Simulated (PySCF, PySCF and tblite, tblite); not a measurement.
**C2H7N: conformers and averaged spectra**

Aim: find the conformers of C2H7N (`CCN`), weigh them, and average their properties.

Computed with tblite 0.8.0 (tight binding) and PySCF 2.14.0 (DFT, with response routines of our own); each step states its level. Atoms count from 0 throughout.

### 1 The molecule as given

10 atoms, charge 0, multiplicity 1; geometry from: MMFF94s geometry.

Bonds of the start (Å): C0–C1 1.51, C0–H3 1.08, C0–H4 1.09, C0–H5 1.11, C1–H6 1.09, C1–H7 1.11, C1–N2 1.47, N2–H8 1.02, N2–H9 1.02.

### 2 GFN2-xTB relaxation, conformer 1

Job settings and geometry (Å):

```
{"job": {"xc": "GFN2-xTB", "basis": "xTB", "kind": "relax"}, "charge": 0, "multiplicity": 1}
C     -1.004500    -0.222900     0.031200
C      0.243400     0.611300     0.205100
N      1.436800    -0.130600    -0.223800
H     -0.968100    -1.139500     0.605000
H     -1.167300    -0.484200    -1.012700
H     -1.892400     0.345500     0.366200
H      0.169300     1.541100    -0.359100
H      0.372600     0.881900     1.273500
H      1.505300    -1.004600     0.293100
H      1.313800    -0.393400    -1.201000
```

The run is started by

```console
$ OMP_NUM_THREADS=1 python ens_run.py task.json out
```

One launch serves the whole session.

Standard output:

```text
step      E/eV     max force
  0    -292.61192    1.281
  1    -292.63576    0.256
  2    -292.63919    0.213
  3    -292.64534    0.150
  4    -292.64673    0.113
  5    -292.64817    0.087
  6    -292.64936    0.116
  7    -292.65049    0.105
  8    -292.65116    0.067
  9    -292.65176    0.075
 10    -292.65251    0.106
 11    -292.65335    0.125
 12    -292.65391    0.080
 13    -292.65417    0.058
 14    -292.65432    0.047
 15    -292.65446    0.044
 16    -292.65456    0.038
 17    -292.65456    0.038
 18    -292.65459    0.015
 19    -292.65462    0.012
 20    -292.65463    0.013
 21    -292.65464    0.009
 22    -292.65465    0.008
 23    -292.65465    0.006
 24    -292.65466    0.005
 25    -292.65466    0.003
```

Gain 0.043 eV; displacement 0.04 Å root mean square.

**GFN2-xTB relaxation, conformer 2**

Job settings and geometry (Å):

```
{"job": {"xc": "GFN2-xTB", "basis": "xTB", "kind": "relax"}, "charge": 0, "multiplicity": 1}
C     -1.137600     0.073100    -0.002500
C      0.256600    -0.455600    -0.204300
N      1.233100     0.366500     0.520900
H     -1.867100    -0.548300    -0.540000
H     -1.241500     1.093000    -0.385100
H     -1.428900     0.087600     1.055200
H      0.321200    -1.483400     0.177900
H      0.515400    -0.474400    -1.256700
H      1.195500     1.319300     0.157100
H      2.162100     0.026800     0.339200
```

Standard output:

```text
step      E/eV     max force
  0    -292.56746    0.964
  1    -292.58810    0.346
  2    -292.59164    0.252
  3    -292.59588    0.171
  4    -292.59906    0.204
  5    -292.60143    0.190
  6    -292.60266    0.111
  7    -292.60329    0.074
  8    -292.60363    0.056
  9    -292.60384    0.040
 10    -292.60398    0.033
 11    -292.60398    0.033
 12    -292.60404    0.026
 13    -292.60417    0.025
 14    -292.60423    0.025
 15    -292.60436    0.035
 16    -292.60447    0.030
 17    -292.60459    0.028
 18    -292.60468    0.028
 19    -292.60475    0.027
 20    -292.60479    0.021
 21    -292.60483    0.017
 22    -292.60487    0.019
 23    -292.60490    0.016
 24    -292.60493    0.015
 25    -292.60495    0.015
 26    -292.60496    0.014
 27    -292.60499    0.016
 28    -292.60503    0.024
 29    -292.60508    0.024
 30    -292.60513    0.017
 31    -292.60517    0.018
 32    -292.60520    0.021
 33    -292.60524    0.024
 34    -292.60527    0.017
 35    -292.60529    0.012
 36    -292.60531    0.009
 37    -292.60532    0.009
 38    -292.60532    0.007
 39    -292.60533    0.004
 40    -292.60533    0.004
 41    -292.60533    0.003
```

Relaxing gained 0.038 eV and moved the atoms by 0.04 Å on average (rms).

### 3 DFT optimisation, start 1: PBE0-D3(BJ)/def2-SVP

Job settings and geometry (Å):

```
{"job": {"kind": "geom", "xc": "PBE0", "basis": "def2-SVP", "d3": "d3bj", "grid": 1, "maxiter": 40}, "charge": 0, "multiplicity": 1}
C     -1.051330    -0.218413     0.036498
C      0.244813     0.580204     0.202784
N      1.445871    -0.115341    -0.224387
H     -1.008297    -1.138482     0.617733
H     -1.206295    -0.478305    -1.009760
H     -1.902932     0.364935     0.376838
H      0.180991     1.506604    -0.374788
H      0.378515     0.846680     1.254918
H      1.555598    -0.976045     0.302755
H      1.371949    -0.367183    -1.205117
```

Standard output:

```text
step      E/eV     max force
  0     -3671.13028   0.8535
  1     -3671.15387   0.1855
  2     -3671.15437   0.0062
```

Run time: 4.8 s. Hardware: 1 thread of Arm Neoverse V1, shared host; peak memory 0.31 GiB.

The energy fell by 0.024 eV, and the atoms moved 0.02 Å (root mean square).

### 4 DFT optimisation, start 2: PBE0-D3(BJ)/def2-SVP

Job settings and geometry (Å):

```
{"job": {"kind": "geom", "xc": "PBE0", "basis": "def2-SVP", "d3": "d3bj", "grid": 1, "maxiter": 40}, "charge": 0, "multiplicity": 1}
C     -1.148368     0.077910    -0.009616
C      0.264467    -0.449106    -0.224488
N      1.212982     0.363122     0.522080
H     -1.871888    -0.567156    -0.501164
H     -1.244542     1.082761    -0.416022
H     -1.367713     0.113983     1.053686
H      0.337685    -1.470526     0.160335
H      0.479520    -0.481553    -1.307518
H      1.189852     1.321159     0.187300
H      2.156888     0.014063     0.397160
```

Standard output:

```text
step      E/eV     max force
  0     -3671.11805   0.8078
  1     -3671.13916   0.1617
  2     -3671.13969   0.0194
```

Run time: 4.6 s. Hardware: 1 thread of Arm Neoverse V1, shared host; peak memory 0.31 GiB.

The energy fell by 0.022 eV, and the atoms moved 0.02 Å (root mean square).

### 5 Shieldings, conformer 1: PBE0/pcSseg-1

Job settings and geometry (Å):

```
{"job": {"xc": "PBE0", "basis": "pcSseg-1", "kind": "nmr", "pop": true}, "charge": 0, "multiplicity": 1}
C     -1.047833    -0.212481     0.038772
C      0.250569     0.569378     0.197933
N      1.458723    -0.111428    -0.224263
H     -1.021338    -1.147650     0.622682
H     -1.219436    -0.484555    -1.016125
H     -1.919865     0.369206     0.379457
H      0.178221     1.518046    -0.361745
H      0.374330     0.863688     1.254594
H      1.568507    -0.983216     0.291799
H      1.387005    -0.376335    -1.205631
```

Standard output:

```text
coarse grid: 7576 points
cycle   1  E = -134.9401522907  dE =  6.509e-02  |g| = 3.726e-01  |ddm| = 2.467e+00
cycle   2  E = -134.9319191140  dE =  8.233e-03  |g| = 4.316e-01  |ddm| = 6.828e-01
cycle   3  E = -134.9743612009  dE = -4.244e-02  |g| = 3.527e-02  |ddm| = 3.578e-01
cycle   4  E = -134.9745628061  dE = -2.016e-04  |g| = 1.482e-02  |ddm| = 3.184e-02
cycle   5  E = -134.9746091688  dE = -4.636e-05  |g| = 3.922e-03  |ddm| = 1.300e-02
cycle   6  E = -134.9746126375  dE = -3.469e-06  |g| = 4.668e-04  |ddm| = 3.093e-03
final grid: 71016 points
cycle   7  E = -134.9896247931  dE = -1.649e-05  |g| = 6.962e-03  |ddm| = 1.561e-02
cycle   8  E = -134.9896201605  dE =  4.633e-06  |g| = 8.327e-03  |ddm| = 1.165e-02
cycle   9  E = -134.9896365810  dE = -1.642e-05  |g| = 3.159e-04  |ddm| = 6.304e-03
cycle  10  E = -134.9896365972  dE = -1.616e-08  |g| = 1.601e-04  |ddm| = 3.052e-04
cycle  11  E = -134.9896366027  dE = -5.507e-09  |g| = 1.751e-05  |ddm| = 1.210e-04
cycle  12  E = -134.9896366028  dE = -6.185e-11  |g| = 4.890e-06  |ddm| = 1.619e-05
converged SCF energy = -134.9896366028

GIAO shielding tensors (ppm)
atom      isotropic    diamagn.    paramagn.     s11        s22        s33       span
  0 C      159.768     248.929     -89.162    140.904    154.130    184.268     43.364
  1 C      143.686     243.259     -99.573    121.189    143.032    166.836     45.647
  2 N      220.700     315.456     -94.756    194.320    223.969    243.811     49.491
  3 H       30.422      30.451      -0.029     27.537     28.447     35.282      7.744
  4 H       30.422      30.449      -0.027     27.538     28.448     35.281      7.743
  5 H       30.107      29.526       0.581     26.238     27.260     36.823     10.584
  6 H       28.730      29.373      -0.643     23.500     28.454     34.235     10.736
  7 H       28.729      29.374      -0.645     23.499     28.453     34.235     10.737
  8 H       31.205      31.796      -0.591     25.135     28.755     39.726     14.591
  9 H       31.205      31.792      -0.587     25.134     28.756     39.726     14.592
```

It took 4.2 s on 1 thread of Arm Neoverse V1, shared host; peak memory 0.41 GiB.

In short: HOMO -6.76 eV, LUMO 1.44 eV; dipole 1.37 D.

### 6 Single-point energy, conformer 1: PBE0/def2-TZVP

Changed since step 5:

```diff
@@ -1,2 +1,2 @@
-{"job": {"xc": "PBE0", "basis": "pcSseg-1", "kind": "nmr", "pop": true}, "charge": 0, "multiplicity": 1}
+{"job": {"xc": "PBE0", "basis": "def2-TZVP", "kind": "sp"}, "charge": 0, "multiplicity": 1}
 C     -1.047833    -0.212481     0.038772
```

Standard output:

```text
coarse grid: 7576 points
cycle   1  E = -135.0312328133  dE =  5.511e-02  |g| = 3.863e-01  |ddm| = 1.956e+00
cycle   2  E = -135.0179412187  dE =  1.329e-02  |g| = 4.700e-01  |ddm| = 8.367e-01
cycle   3  E = -135.0680290643  dE = -5.009e-02  |g| = 3.982e-02  |ddm| = 4.881e-01
cycle   4  E = -135.0682779037  dE = -2.488e-04  |g| = 1.938e-02  |ddm| = 3.778e-02
cycle   5  E = -135.0683574475  dE = -7.954e-05  |g| = 4.303e-03  |ddm| = 1.407e-02
cycle   6  E = -135.0683616196  dE = -4.172e-06  |g| = 6.437e-04  |ddm| = 3.996e-03
final grid: 71016 points
cycle   7  E = -135.0585021094  dE = -3.816e-05  |g| = 7.053e-03  |ddm| = 2.992e-02
cycle   8  E = -135.0584968807  dE =  5.229e-06  |g| = 8.467e-03  |ddm| = 1.251e-02
cycle   9  E = -135.0585136496  dE = -1.677e-05  |g| = 4.372e-04  |ddm| = 6.956e-03
cycle  10  E = -135.0585136773  dE = -2.775e-08  |g| = 2.419e-04  |ddm| = 4.434e-04
cycle  11  E = -135.0585136899  dE = -1.254e-08  |g| = 2.973e-05  |ddm| = 1.552e-04
cycle  12  E = -135.0585136901  dE = -1.903e-10  |g| = 7.184e-06  |ddm| = 2.804e-05
converged SCF energy = -135.0585136901
```

It took 2.7 s on 1 thread of Arm Neoverse V1, shared host; peak memory 0.57 GiB.

In short: HOMO -6.85 eV, LUMO 1.08 eV; dipole 1.33 D.

### 7 Shieldings, conformer 2: PBE0/pcSseg-1

Job settings and geometry (Å):

```
{"job": {"xc": "PBE0", "basis": "pcSseg-1", "kind": "nmr", "pop": false}, "charge": 0, "multiplicity": 1}
C     -1.145744     0.070614    -0.008807
C      0.269043    -0.435812    -0.216774
N      1.217690     0.370001     0.528351
H     -1.881621    -0.570116    -0.517379
H     -1.263655     1.091729    -0.408853
H     -1.386401     0.103708     1.064270
H      0.337720    -1.473203     0.154439
H      0.474182    -0.491947    -1.308448
H      1.223683     1.323682     0.169234
H      2.163986     0.016002     0.405720
```

Standard output:

```text
coarse grid: 7576 points
cycle   1  E = -134.9382137913  dE =  7.138e-02  |g| = 3.796e-01  |ddm| = 2.482e+00
cycle   2  E = -134.9262336163  dE =  1.198e-02  |g| = 4.551e-01  |ddm| = 6.667e-01
cycle   3  E = -134.9735293361  dE = -4.730e-02  |g| = 3.099e-02  |ddm| = 3.600e-01
cycle   4  E = -134.9736754480  dE = -1.461e-04  |g| = 1.455e-02  |ddm| = 2.869e-02
cycle   5  E = -134.9737204621  dE = -4.501e-05  |g| = 3.287e-03  |ddm| = 1.206e-02
cycle   6  E = -134.9737228683  dE = -2.406e-06  |g| = 4.509e-04  |ddm| = 2.472e-03
final grid: 71016 points
cycle   7  E = -134.9891288698  dE = -1.668e-05  |g| = 7.134e-03  |ddm| = 1.568e-02
cycle   8  E = -134.9891235049  dE =  5.365e-06  |g| = 8.680e-03  |ddm| = 1.197e-02
cycle   9  E = -134.9891413944  dE = -1.789e-05  |g| = 3.496e-04  |ddm| = 6.426e-03
cycle  10  E = -134.9891414156  dE = -2.119e-08  |g| = 1.653e-04  |ddm| = 3.471e-04
cycle  11  E = -134.9891414212  dE = -5.637e-09  |g| = 2.475e-05  |ddm| = 1.195e-04
cycle  12  E = -134.9891414214  dE = -1.379e-10  |g| = 4.242e-06  |ddm| = 2.731e-05
converged SCF energy = -134.9891414214

GIAO shielding tensors (ppm)
atom      isotropic    diamagn.    paramagn.     s11        s22        s33       span
  0 C      164.903     246.851     -81.948    149.826    160.649    184.235     34.409
  1 C      144.085     243.835     -99.750    127.877    138.090    166.289     38.411
  2 N      225.587     313.494     -87.907    186.691    235.713    254.356     67.665
  3 H       30.208      29.003       1.205     26.379     27.529     36.715     10.336
  4 H       30.360      29.812       0.548     26.862     28.572     35.645      8.784
  5 H       29.955      29.078       0.877     26.655     27.685     35.525      8.870
  6 H       28.740      29.556      -0.816     24.307     27.911     34.002      9.695
  7 H       28.350      29.956      -1.606     22.977     27.757     34.317     11.340
  8 H       31.499      31.455       0.044     24.969     29.763     39.764     14.795
  9 H       30.756      30.361       0.395     23.569     27.762     40.936     17.367
```

Wall time 3 s (1 thread of Arm Neoverse V1, shared host); peak memory 0.42 GiB.

This run: HOMO -6.72 eV, LUMO 1.49 eV; dipole 1.38 D.

### 8 Single-point energy, conformer 2: PBE0/def2-TZVP

Changed since step 7:

```diff
@@ -1,2 +1,2 @@
-{"job": {"xc": "PBE0", "basis": "pcSseg-1", "kind": "nmr", "pop": false}, "charge": 0, "multiplicity": 1}
+{"job": {"xc": "PBE0", "basis": "def2-TZVP", "kind": "sp"}, "charge": 0, "multiplicity": 1}
 C     -1.145744     0.070614    -0.008807
```

Standard output:

```text
coarse grid: 7576 points
cycle   1  E = -135.0290050869  dE =  6.143e-02  |g| = 3.934e-01  |ddm| = 1.963e+00
cycle   2  E = -135.0104934472  dE =  1.851e-02  |g| = 4.981e-01  |ddm| = 6.772e-01
cycle   3  E = -135.0670175777  dE = -5.652e-02  |g| = 3.584e-02  |ddm| = 3.853e-01
cycle   4  E = -135.0672017264  dE = -1.841e-04  |g| = 1.979e-02  |ddm| = 3.448e-02
cycle   5  E = -135.0672859289  dE = -8.420e-05  |g| = 3.429e-03  |ddm| = 1.350e-02
cycle   6  E = -135.0672884913  dE = -2.562e-06  |g| = 6.339e-04  |ddm| = 2.621e-03
final grid: 71016 points
cycle   7  E = -135.0583884890  dE = -3.940e-05  |g| = 7.322e-03  |ddm| = 3.199e-02
cycle   8  E = -135.0583822129  dE =  6.276e-06  |g| = 8.987e-03  |ddm| = 1.166e-02
cycle   9  E = -135.0584011055  dE = -1.889e-05  |g| = 5.006e-04  |ddm| = 6.226e-03
cycle  10  E = -135.0584011478  dE = -4.231e-08  |g| = 2.426e-04  |ddm| = 4.671e-04
cycle  11  E = -135.0584011599  dE = -1.214e-08  |g| = 4.157e-05  |ddm| = 1.559e-04
cycle  12  E = -135.0584011603  dE = -3.955e-10  |g| = 7.173e-06  |ddm| = 4.127e-05
converged SCF energy = -135.0584011603
```

It took 2.7 s on 1 thread of Arm Neoverse V1, shared host; peak memory 0.56 GiB.

Key values: HOMO -6.82 eV, LUMO 1.12 eV; dipole 1.30 D.

### 9 Averages: properties at PBE0/pcSseg-1

Job settings and geometry (Å):

```
{"job": {"study": "conf", "smiles": "CCN", "search": {"seed": 4174, "n_embed": 90, "ff_keep": 14, "window": 4.0, "nmax": 5, "temps": [180, 230, 298.15, 330, 400], "t_ref": 298.15, "order": 0.0005, "geom": true}, "level": {"nmr": {"xc": "PBE0", "basis": "pcSseg-1"}, "sp": {"xc": "PBE0", "basis": "def2-TZVP"}}, "kind": "conf"}, "charge": 0, "multiplicity": 1}
C     -1.145744     0.070614    -0.008807
C      0.269043    -0.435812    -0.216774
N      1.217690     0.370001     0.528351
H     -1.881621    -0.570116    -0.517379
H     -1.263655     1.091729    -0.408853
H     -1.386401     0.103708     1.064270
H      0.337720    -1.473203     0.154439
H      0.474182    -0.491947    -1.308448
H      1.223683     1.323682     0.169234
H      2.163986     0.016002     0.405720
```

Standard output:

```text
conformer  sym    E(xTB)   E(DFT)   G(298.15 K)  weight  dipole/D
    1     Cs      0.000    0.000    0.493   0.3032    1.326
    2     C1      1.086    0.104    0.000   0.6968    1.303

mean shielding (ppm) by class
class atoms           180 K      230 K   298.15 K      330 K      400 K
  0 C  0            163.372    163.356    163.346    163.343    163.338
  1 C  1            143.966    143.965    143.964    143.964    143.963
  2 N  2             224.13    224.115    224.105    224.102    224.098
  3 H  3,4,5         30.217     30.217     30.217     30.218     30.218
  4 H  6,7             28.6     28.601     28.601     28.601     28.601
  5 H  8,9            31.15     31.151     31.151     31.151     31.151
```

The search (ETKDG and KDG, MMFF94s, GFN2-xTB) embedded 90 structures, kept 2 distinct ones after the force field and 2 after xTB; 2 were carried on (window 4.0 kcal/mol at the search's own energies). Energies: PBE0/def2-TZVP with D3(BJ).

Conformer by conformer (298 K):

```csv
no.,group,mirror pair,ΔE xTB,ΔE DFT,ΔG,weight (%),μ (D),C0–C1–N2–H8 (°),"A, B, C (GHz)"
1,Cs,no,0.00,0.00,0.49,30.3,1.33,-58,"32.04, 8.81, 7.87"
2,C1,yes,1.09,0.10,0.00,69.7,1.30,-64,"32.85, 8.99, 7.90"
```

Energies in kcal/mol. ΔG holds xTB vibrations and rotation, symmetry numbers and mirror pairs.

Weights (%) by temperature:

```csv
no.,180 K,230 K,298 K,330 K,400 K
2,70.2,69.9,69.7,69.6,69.5
1,29.8,30.1,30.3,30.4,30.5
```

How the weights hang on the way they are made:

```csv
scheme,2,1,mean μ (D)
DFT free energy,70,30,1.31
"DFT energy, symmetry counted",63,37,1.31
DFT energy alone,46,54,1.32
"xTB energy, symmetry counted",24,76,1.32
xTB free energy,30,70,1.32
lowest conformer only,100,0,1.30
equal weights,50,50,1.31
```

Shifts against references run at the same level (¹H TMS 31.27, ¹³C TMS 184.4, ¹⁵N NH3 265.7 ppm of shielding), by class of atoms, at 298 K:

```csv
atoms,environment,no. 2,no. 1,average
C1,sp3 CH2 bonded to N,40.3,40.7,40.4
C0,methyl carbon,19.5,24.6,21.1
"H6, H7",hydrogen on an sp3 CH2 bonded to N,2.72,2.54,2.67
"H3, H4, H5",hydrogen on a methyl carbon,1.09,0.95,1.05
"H8, H9",hydrogen on an amine nitrogen,0.14,0.06,0.12
N2,amine nitrogen,40.1,45.0,41.6
```

Effective distances for nuclear Overhauser effects, ⟨r⁻⁶⟩^(−1/6) over all pairs of two classes (Å): H6···H8 2.52; H3···H6 2.62; H3···H8 3.07.

### 10 Shieldings, conformer 1: PBE0/pcSseg-1

Job settings and geometry (Å):

```
{"job": {"xc": "PBE0", "basis": "pcSseg-1", "kind": "nmr", "pop": false}, "charge": 0, "multiplicity": 1}
C     -1.047833    -0.212481     0.038772
C      0.250569     0.569378     0.197933
N      1.458723    -0.111428    -0.224263
H     -1.021338    -1.147650     0.622682
H     -1.219436    -0.484555    -1.016125
H     -1.919865     0.369206     0.379457
H      0.178221     1.518046    -0.361745
H      0.374330     0.863688     1.254594
H      1.568507    -0.983216     0.291799
H      1.387005    -0.376335    -1.205631
```

Standard output:

```text
coarse grid: 7576 points
cycle   1  E = -134.9401522907  dE =  6.509e-02  |g| = 3.726e-01  |ddm| = 2.467e+00
cycle   2  E = -134.9319191140  dE =  8.233e-03  |g| = 4.316e-01  |ddm| = 6.828e-01
cycle   3  E = -134.9743612009  dE = -4.244e-02  |g| = 3.527e-02  |ddm| = 3.578e-01
cycle   4  E = -134.9745628061  dE = -2.016e-04  |g| = 1.482e-02  |ddm| = 3.184e-02
cycle   5  E = -134.9746091688  dE = -4.636e-05  |g| = 3.922e-03  |ddm| = 1.300e-02
cycle   6  E = -134.9746126375  dE = -3.469e-06  |g| = 4.668e-04  |ddm| = 3.093e-03
final grid: 71016 points
cycle   7  E = -134.9896247931  dE = -1.649e-05  |g| = 6.962e-03  |ddm| = 1.561e-02
cycle   8  E = -134.9896201605  dE =  4.633e-06  |g| = 8.327e-03  |ddm| = 1.165e-02
cycle   9  E = -134.9896365810  dE = -1.642e-05  |g| = 3.159e-04  |ddm| = 6.304e-03
cycle  10  E = -134.9896365972  dE = -1.616e-08  |g| = 1.601e-04  |ddm| = 3.052e-04
cycle  11  E = -134.9896366027  dE = -5.507e-09  |g| = 1.751e-05  |ddm| = 1.210e-04
cycle  12  E = -134.9896366028  dE = -6.185e-11  |g| = 4.890e-06  |ddm| = 1.619e-05
converged SCF energy = -134.9896366028

GIAO shielding tensors (ppm)
atom      isotropic    diamagn.    paramagn.     s11        s22        s33       span
  0 C      159.768     248.929     -89.162    140.904    154.130    184.268     43.364
  1 C      143.686     243.259     -99.573    121.189    143.032    166.836     45.647
  2 N      220.700     315.456     -94.756    194.320    223.969    243.811     49.491
  3 H       30.422      30.451      -0.029     27.537     28.447     35.282      7.744
  4 H       30.422      30.449      -0.027     27.538     28.448     35.281      7.743
  5 H       30.107      29.526       0.581     26.238     27.260     36.823     10.584
  6 H       28.730      29.373      -0.643     23.500     28.454     34.235     10.736
  7 H       28.729      29.374      -0.645     23.499     28.453     34.235     10.737
  8 H       31.205      31.796      -0.591     25.135     28.755     39.726     14.591
  9 H       31.205      31.792      -0.587     25.134     28.756     39.726     14.592
```

Run time: 3 s. Hardware: 1 thread of Arm Neoverse V1, shared host; peak memory 0.42 GiB.

Key values: HOMO -6.76 eV, LUMO 1.44 eV; dipole 1.37 D.

(Continued in part 2 of 3.)
